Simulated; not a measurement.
System: rock-salt EuN. Method: PBE0 (PAW).

Run with plane-wave cutoff 460 eV, 10×10×10 k mesh, Fermi–Dirac smearing 0.01 eV, spin-polarised with parallel moments, scalar-relativistic PAW data made under PBE.

Cell (measured lattice):

```cif
data_EuN
_chemical_formula_sum 'Eu1 N1'
_space_group_name_H-M_alt 'P 1'
_space_group_IT_number 1
_cell_length_a 3.54755
_cell_length_b 3.54755
_cell_length_c 3.54755
_cell_angle_alpha 60.000
_cell_angle_beta 60.000
_cell_angle_gamma 60.000
loop_
_space_group_symop_operation_xyz
  'x, y, z'
loop_
_atom_site_label
_atom_site_type_symbol
_atom_site_fract_x
_atom_site_fract_y
_atom_site_fract_z
_atom_site_occupancy
Eu1 Eu 0.00000 0.00000 0.00000 1
N1 N 0.50000 0.50000 0.50000 1
```
Starting moments (μB, in the order of the record's atoms Eu N): 7.0 0.0.

Q: Give the computed magnetic moment (largest site, within a sphere).

A: 
* **magnetic moment (largest site, within a sphere)**: 6.35 μB

The run finds no gap.

Note: the magnetic order was assumed, not searched for or taken from measurement; the state of the 4f shell is in doubt; cell and atoms aren't relaxed at this level (pressure 4.8 GPa).

Moments are spin moments.

Spin–orbit coupling is not included.

Static lattice: no zero-point or thermal effects.

Cost on a shared machine: roughly 8 core-minutes.

The program is a first-principles code.
